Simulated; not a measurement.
Input for the program: U-CCSD(T)/6-31G on H2S (SMILES S), a point of a bond scan (R = 1.208 Å).

Input:
```yaml
crystal:
  periodic: [false, false, false]
  atoms:
    - {symbol: S, position_ang: [-0.00036763, 0.10310938, 0.00000000]}
    - {symbol: H, position_ang: [-0.87061427, -0.73519004, 0.00000000]}
    - {symbol: H, position_ang: [0.87583459, -0.72896322, 0.00000000]}
basis:
  gaussian:
    orbitals: 6-31G
correlation: {method: ccsd_t, electrons: outside_noble_gas}
scf: {omitted_lower_state_checks: [cluster_reference]}
magnetization: {spin_polarized: true, initial_magnetization: 0}
```

Program output:

```
WARN dft: RAYON_NUM_THREADS=2 ignored (pool sized by the plan → 2); use --threads N
Functional definition: HF
these checks for a lower state are left out or cut short: cluster_reference
integrals: 0.00 GiB planned
204 factors; integrals over basis functions are off by at most 2.0e-4 eV
mean field: 0.04 GiB planned
mean field evaluation 1: about -10845.8395 eV, gradient 8.9e0 eV
mean field evaluation 2: about -10845.8402 eV, gradient 8.9e0 eV
mean field evaluation 4: about -10846.4647 eV, gradient 3.6e-1 eV
mean field evaluation 8: about -10846.4655 eV, gradient 1.6e-6 eV
mean field -10846.46549440 eV, -398.6002549208 hartree, gradient 1.7e-6 eV, S^2 0.000000; 0 other end points of the search recorded, 0 dependent functions left out
5 core orbitals not correlated
reference -10846.46549440 eV, -398.6002549208 hartree; 4, 4 occupied and 8, 8 virtual orbitals, 204 factors
second order -1.45179666 eV of doubles, -0.00000000 eV of singles
coupled cluster: 0.04 GiB planned
cycle   1  -1.71990053 eV  change   -2.7e-1 eV  update   3.6e-2
cycle   2  -1.81884299 eV  change   -9.9e-2 eV  update   1.2e-2
cycle   3  -1.82257593 eV  change   -3.7e-3 eV  update   2.1e-3
cycle   4  -1.82294353 eV  change   -3.7e-4 eV  update   3.6e-4
cycle   5  -1.82283498 eV  change    1.1e-4 eV  update   8.1e-5
cycle   6  -1.82283540 eV  change   -4.2e-7 eV  update   1.7e-5
cycle   7  -1.82283810 eV  change   -2.7e-6 eV  update   3.7e-6
perturbative correction -0.01464419 eV, -0.0005381642 hartree
Total energy: -10848.30297670 eV, -398.6677811498 hartree
Checks for a lower state left out: cluster_reference
```

The run converged.

Cost: around 0.4 core-seconds (rough).
